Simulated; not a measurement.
## CO: the interaction energy of a dimer with the counterpoise correction, step by step

With the DFT code, driven from Python.

Run as a notebook:

**Cell 1**
```python
import dft as az
```

**Cell 2**
```python
FIRST = [
    ("C", (0.0, 0.0, -0.655)),
    ("O", (0.0, 0.0, 0.655)),
]
SECOND = [
    ("C", (2.6125, 1.9083, 0.7057)),
    ("O", (1.8717, 2.9288, 0.3509)),
]
```

**Cell 3**
```python
def energy(atoms, ghosts=()):
    molecule = az.Crystal.molecule()
    for symbol, xyz in atoms:
        molecule = molecule.atom(symbol, xyz)
    calc = (
        molecule.calculation()
        .basis(gaussian="def2-SVPD")
        .correlation("mp2")
    )
    deck = calc.input()
    if ghosts:
        deck = deck.set(az.key.basis.gaussian.ghost_atoms, [{"symbol": s, "position_ang": list(xyz)} for s, xyz in ghosts])
    return az.Session.from_dict(deck).plan().execute().report["free_energy_ev"]

# monomers in their own basis and in the basis of the dimer
both = energy(FIRST + SECOND)
alone = energy(FIRST) + energy(SECOND)
ghosted = energy(FIRST, SECOND) + energy(SECOND, FIRST)
print(f"dimer {both:.6f} eV")
print(f"interaction, uncorrected   {96.485332 * (both - alone):8.3f} kJ/mol")
print(f"interaction, counterpoise  {96.485332 * (both - ghosted):8.3f} kJ/mol")
print(f"basis-set superposition    {96.485332 * (alone - ghosted):8.3f} kJ/mol")
```
Output:
```text
dimer -6144.788985 eV
interaction, uncorrected     -1.616 kJ/mol
interaction, counterpoise     1.545 kJ/mol
basis-set superposition       3.160 kJ/mol
```

Uncorrected it is -1.616 kJ/mol, with the counterpoise correction 1.545 kJ/mol; the difference, 3.16 kJ/mol, is the superposition error. The sign changes with the correction, so this basis doesn't settle it.

Notes:
- Total energies depend on the basis set; only differences at equal settings carry meaning.
- The dimer is a generated trial pose of unrelaxed monomers, not a minimum, so the figure is no binding energy, and the basis set is small.
- It ran for 2.2 s on 1 thread of Arm Neoverse V2, with other jobs on the host, peak memory 0.18 GiB.
